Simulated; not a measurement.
Family: fullerene cages with the fewest fused pentagons. Isolated molecules, 0 K electronic values unless said otherwise. Each species was relaxed from one start; no search for lower structures was made at this level. Strings in code marks are SMILES.

The numbers are results of B3LYP-D3(BJ)/def2-SVP // GFN2-xTB, not measurements. B3LYP has the VWN-RPA correlation part, as in Gaussian.

```json
[
 {"species": "C20 fullerene with 30 fused pentagon pairs (ring spiral 1 2 3 4 5 6 7 8 9 10 11 12) `C12=C3C4=C5C6=C3C3=C1C1=C7C2=C4C2=C7C4=C1C3=C6C4=C52`", "HOMO (eV)": "-5.19", "HOMO–LUMO gap (eV)": "1.67", "vertical electron affinity (Delta-SCF) (eV)": "–"},
 {"species": "C32 fullerene with 15 fused pentagon pairs (ring spiral 1 2 3 5 7 9 10 12 14 16 17 18) `c12c3c4c5c1c1c6c2c2c3c3c7c8c9c%10c%11c%12c%13c%10c%10c9c3c4c%10c5c%13c1c%12c6c(c%118)c27`", "HOMO (eV)": "-6.48", "HOMO–LUMO gap (eV)": "2.44", "vertical electron affinity (Delta-SCF) (eV)": "2.58"},
 {"species": "C40 fullerene with 10 fused pentagon pairs (ring spiral 1 2 4 7 9 11 13 15 17 19 20 22)", "HOMO (eV)": "-5.95", "HOMO–LUMO gap (eV)": "1.87", "vertical electron affinity (Delta-SCF) (eV)": "2.68"},
 {"species": "C44 fullerene with 8 fused pentagon pairs (ring spiral 1 2 4 7 9 12 13 16 18 21 23 24)", "HOMO (eV)": "-6.14", "HOMO–LUMO gap (eV)": "1.76", "vertical electron affinity (Delta-SCF) (eV)": "3.02"}
]
```
